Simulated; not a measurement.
**CH6BN (SMILES CBN): HSE06/cc-pVDZ**

Aim: the vertical singlet–triplet gap of CH6BN at HSE06/cc-pVDZ, from 2 runs. 

The calculation is run with an electronic-structure code.

76 further runs of the same task are left out: 76 set aside as unsound or not needed.

## 1. The structure to begin with

The species is CH6BN (9 atoms), meant as a singlet with charge 0. SMILES: `CBN`. Geometry: relaxed at PBE0-D4/def2-TZVP.

Bond lengths: C1–B2 1.568 Å, B2–N3 1.392 Å, C1–H4 1.096 Å, C1–H5 1.095 Å, C1–H6 1.094 Å, B2–H7 1.202 Å, N3–H8 1.005 Å, N3–H9 1.007 Å. Some angles: C1–B2–N3 122.0°, C1–B2–H7 121.0°, N3–B2–H7 117.0°, B2–C1–H4 110.3°, B2–C1–H5 110.4°, B2–C1–H6 114.3°, B2–N3–H8 123.2°, B2–N3–H9 123.1°, H4–C1–H5 105.5°, H4–C1–H6 108.0°.

## 2. The energy at HSE06/cc-pVDZ

Contents of in.yaml:

```yaml
crystal:
  periodic: [false, false, false]
  atoms:
    - {symbol: C, position_ang: [-0.665300, 0.757700, -0.590300]}
    - {symbol: B, position_ang: [0.459400, -0.282900, -0.256200]}
    - {symbol: N, position_ang: [0.592800, -0.842800, 1.010700]}
    - {symbol: H, position_ang: [-1.291900, 0.390800, -1.410600]}
    - {symbol: H, position_ang: [-0.224600, 1.692200, -0.954300]}
    - {symbol: H, position_ang: [-1.319900, 0.998900, 0.252300]}
    - {symbol: H, position_ang: [1.248800, -0.632800, -1.092800]}
    - {symbol: H, position_ang: [1.306200, -1.511000, 1.244900]}
    - {symbol: H, position_ang: [-0.016800, -0.616400, 1.779200]}
basis:
  gaussian: {orbitals: cc-pVDZ}
accuracy: high
output: {orbitals: {seedname: orbitals}}
hamiltonian: {xc: {name: HSE06}}
```

Run with:

```
$ dft run in.yaml --threads 1 --pin off --max-ram 3480MiB --events-out events.jsonl --progress --plain --runs-dir runs
```

What it wrote:

```text
Warning: RAYON_NUM_THREADS=1 ignored (pool sized by the plan → 1); use --threads N
Functional definition: HSE06
  name "HSE06"
  parameter a = 0.25
  parameter omega = 0.11/bohr
  exchange = pbe_x - a*pbe_x_sr(omega) + a*exact_x_sr(omega)
  correlation = pbe_c
1723 factors; integrals over basis functions are off by at most 3.1e-9 eV
90 factors; integrals over basis functions are off by at most 1.5e-9 eV
mean field evaluation 1: about -3290.5448 eV, gradient 5.9e1 eV
mean field evaluation 2: about -3285.4450 eV, gradient 7.3e1 eV
mean field evaluation 4: about -3298.2507 eV, gradient 3.2e0 eV
mean field evaluation 8: about -3298.2728 eV, gradient 8.1e-2 eV
mean field evaluation 16: about -3298.2728 eV, gradient 1.2e-6 eV
mean field -3298.27278840 eV, -121.2092893240 hartree, gradient 3.9e-8 eV, S^2 0.000000; 0 other end points of the search recorded, 0 dependent functions left out
reference -3298.27279156 eV, -121.2092894402 hartree; 12, 12 occupied and 60, 60 virtual orbitals, 1723 factors
Total energy: -3298.27279156 eV, -121.2092894402 hartree
```

It took 3.6 s on 1 thread of Arm Neoverse V2, shared host; peak memory 0.2 GiB.

## 3. The triplet at the same level

Contents of job.yaml:

```yaml
crystal:
  periodic: [false, false, false]
  atoms:
    - {symbol: C, position_ang: [-0.665300, 0.757700, -0.590300]}
    - {symbol: B, position_ang: [0.459400, -0.282900, -0.256200]}
    - {symbol: "N", position_ang: [0.592800, -0.842800, 1.010700]}
    - {symbol: H, position_ang: [-1.291900, 0.390800, -1.410600]}
    - {symbol: H, position_ang: [-0.224600, 1.692200, -0.954300]}
    - {symbol: H, position_ang: [-1.319900, 0.998900, 0.252300]}
    - {symbol: H, position_ang: [1.248800, -0.632800, -1.092800]}
    - {symbol: H, position_ang: [1.306200, -1.511000, 1.244900]}
    - {symbol: H, position_ang: [-0.016800, -0.616400, 1.779200]}
basis:
  gaussian:
    orbitals: cc-pVDZ
output:
  orbitals: {seedname: orbitals}
hamiltonian:
  xc: {name: HSE06}
accuracy: high
magnetization:
  spin_polarized: true
  initial_magnetization: 2
```

Run with:

```
$ dft run job.yaml --threads 1 --pin off --max-ram 3480MiB --events-out events.jsonl --progress --plain --runs-dir runs
```

What it wrote:

```text
Warning: RAYON_NUM_THREADS=1 ignored (pool sized by the plan → 1); use --threads N
Functional definition: HSE06
  name "HSE06"
  parameter a = 0.25
  parameter omega = 0.11/bohr
  exchange = pbe_x - a*pbe_x_sr(omega) + a*exact_x_sr(omega)
  correlation = pbe_c
1723 factors; integrals over basis functions are off by at most 3.1e-9 eV
90 factors; integrals over basis functions are off by at most 1.5e-9 eV
mean field evaluation 1: about -3284.6673 eV, gradient 3.6e1 eV
mean field evaluation 2: about -3266.1956 eV, gradient 5.8e1 eV
mean field evaluation 4: about -3291.2746 eV, gradient 5.9e0 eV
mean field evaluation 8: about -3291.6926 eV, gradient 6.8e-1 eV
mean field evaluation 16: about -3291.6956 eV, gradient 2.7e-3 eV
mean field evaluation 32: about -3291.6992 eV, gradient 2.3e-4 eV
mean field evaluation 64: about -3291.4765 eV, gradient 2.4e0 eV
mean field -3291.69915813 eV, -120.9677128673 hartree, gradient 1.9e-8 eV, S^2 2.007006; 6 other end points of the search recorded, 0 dependent functions left out
reference -3291.69916159 eV, -120.9677129945 hartree; 13, 11 occupied and 59, 61 virtual orbitals, 1723 factors
Total energy: -3291.69916159 eV, -120.9677129945 hartree
```

It took 20 s on 1 thread of Arm Neoverse V2, shared host; peak memory 0.28 GiB.

## 4. Outcome

Level: HSE06/cc-pVDZ.

| quantity | value |
| --- | --- |
| singlet: total energy | -121.20929 Eh |
| singlet: HOMO energy | -7.70 eV |
| singlet: LUMO energy | 0.77 eV |
| singlet: HOMO–LUMO gap | 8.48 eV |
| triplet: total energy | -120.96771 Eh |
| triplet: HOMO energy (highest over α and β) | -1.35 eV |
| triplet: ⟨S²⟩ | 2.007 |
| vertical energy of the triplet above the singlet | 6.574 eV |

At this shape the triplet lies 6.57 eV (152 kcal/mol) above the singlet.
